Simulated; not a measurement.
Ideal-gas functions of C2H4N2, SMILES `C=NC=N` at 298.15 K and 1 bar, from a frequency run at PBE0-D4/def2-TZVP.

Molar mass 56.07 g/mol, point group Cs (symmetry number 1), electronic degeneracy 1, moments of inertia 9.88, 98.813, 108.693 u Å². Harmonic wavenumbers (cm⁻¹, unscaled): 119, 362, 612, 639, 945, 1002, 1091, 1112, 1207, 1277, 1405, 1485, 1719, 1747, 3027, 3050, 3174, 3462.

Use S(trans) = R[1.5 ln M + 2.5 ln T − 1.1517]; rotational temperatures θ = 24.2544 K / I; S(rot) = R[ln(√π/σ · √(T³/θAθBθC)) + 1.5]; for each mode x = 1.438777 ν̃/T, S = R[x/(eˣ − 1) − ln(1 − e⁻ˣ)] and H = RT x/(eˣ − 1); 1 cm⁻¹ = 0.0119627 kJ/mol; R = 8.31446 J/(mol·K).

Task: By hand: the entropy, in J/(mol·K).

Result: Translation 159.1. Rotation: θ = 2.4549, 0.2455, 0.2231 K, giving 96.6. Vibration, mode by mode: 13.04, 4.66, 1.80, 1.62, 0.49, 0.39, 0.27, 0.25, 0.17, 0.13, 0.07, 0.05, 0.02, 0.02, 0.00, 0.00, 0.00, 0.00, in all 23.0. Electronic 0.0. Sum 278.7 J/(mol·K).

Task: By hand: H − E and G − E in kJ/mol, counted from the electronic energy.

Result: Zero-point energy ½ × 27435 × 0.0119627 = 164.1; thermal vibration 4.0; translation, rotation and pV give 4 RT = 9.9. H − E = 178.0 kJ/mol, and G − E = 178.0 − 298.15 × 278.7/1000 = 94.9 kJ/mol.

Vibration gives 8 % of the entropy, 13.0 J/(mol·K) of it from the mode under 150 cm⁻¹: soft modes count most, and the harmonic formula is weakest for them. The sum counts one conformer and one mirror image; others add a mixing term.

Wall-clock times of runs on this molecule (8 atoms): PBE0-D4/def2-TZVP relaxation, 19 s; PBE0-D4/def2-TZVP vibrational analysis, 77 s. They ran on 2 threads (processor not recorded). The program was a development build.
